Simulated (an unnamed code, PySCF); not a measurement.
System: N$_{2}$, net charge 0, quintet state. The spin state was set by rule; other spins were not relaxed. SMILES: N#N
Structure (B3LYP-D3(BJ)/def2-TZVP (unnamed code) minimum search):
```
N
N 1 1.5960
```
Charge 0, spin multiplicity 5.
N#N (quintet): The spin state was set by rule; other spins were not relaxed.

Property: enthalpy of formation at 298 K (from the atomisation energy, B3LYP-D3(BJ)/def2-TZVP harmonic zero-point and thermal terms from PySCF, and the atoms' enthalpies of formation in the G2/97 table; no spin-orbit terms, and no core term in the frozen-core levels), in kcal/mol. Correlated levels leave the core frozen unless marked. UHF or UKS for open shells. No spin-orbit coupling. Non-relativistic. The coupled-cluster limit lacks core correlation, which all-electron functionals hold. CBS(X,Y): correlation extrapolated as X^-3; Hartree-Fock from the larger set (for Q and 5 zeta extrapolated as (X+1)exp(-9√X)).

```json
[
 {"level": "HF/def2-QZVPP", "program": "unnamed code", "enthalpy of formation at 298 K (kcal/mol)": "259.3", "minus last row": "43.1"},
 {"level": "PBE-D4/def2-TZVPD", "program": "unnamed code + dftd4", "enthalpy of formation at 298 K (kcal/mol)": "196.6", "minus last row": "-19.6"},
 {"level": "B3LYP-D3(BJ)/def2-TZVPD", "program": "unnamed code + dftd3", "enthalpy of formation at 298 K (kcal/mol)": "205.6", "minus last row": "-10.6"},
 {"level": "PBE0/def2-SVP", "program": "unnamed code", "enthalpy of formation at 298 K (kcal/mol)": "208.0", "minus last row": "-8.2"},
 {"level": "r2SCAN0-D4/def2-TZVPD", "program": "unnamed code + dftd4", "enthalpy of formation at 298 K (kcal/mol)": "215.8", "minus last row": "-0.4"},
 {"level": "MP2/aug-cc-pVTZ", "program": "unnamed code", "enthalpy of formation at 298 K (kcal/mol)": "225.3", "minus last row": "9.1"},
 {"level": "CCSD(T)/6-31G", "program": "unnamed code", "enthalpy of formation at 298 K (kcal/mol)": "242.3", "minus last row": "26.1"},
 {"level": "CCSD(T)/def2-SVP", "program": "unnamed code", "enthalpy of formation at 298 K (kcal/mol)": "227.3", "minus last row": "11.1"},
 {"level": "CCSD(T)/cc-pV5Z", "program": "unnamed code", "enthalpy of formation at 298 K (kcal/mol)": "217.2", "minus last row": "1.0"},
 {"level": "CCSD(T)/CBS(cc-pVQZ,cc-pV5Z)", "program": "unnamed code", "enthalpy of formation at 298 K (kcal/mol)": "216.2", "minus last row": "0.0"}
]
```
